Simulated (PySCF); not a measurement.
The PySCF input:
```python
from pyscf import gto, scf

mol = gto.M(
    atom='''
C     0.036436    1.135232    0.300912
C     0.063321   -1.140754    0.274404
C     0.784348    0.013059   -0.325761
C    -0.657227   -0.002615   -0.442038
H    -0.059110    1.197184    1.381706
H     0.070776    2.094855   -0.195781
H    -0.030438   -1.230098    1.353436
H     0.120179   -2.087472   -0.244492
H    -1.462673   -0.004000   -1.139967
''',
    basis='6-31g',
    charge=1,
    spin=0,
    verbose=5,
)

mf = scf.RHF(mol)
mf.kernel()
```

### Question
What Mulliken (on the basis functions themselves) charges in atom order does HF/6-31G (PySCF) give?

### Answer
C1 -0.31, C2 -0.31, C3 0.23, C4 -0.13, H5 0.27, H6 0.30, H7 0.27, H8 0.30, H9 0.37

### Question
What HOMO energy does HF/6-31G give?

### Answer
-17.73 eV

### Question
Predict the HOMO-LUMO gap from HF/6-31G.

### Answer
10.61 eV

### Question
Estimate the nuclear repulsion energy that HF/6-31G returns for this input.

### Answer
108.5272 Eh

### Question
What number of basis functions does HF/6-31G give?

### Answer
46
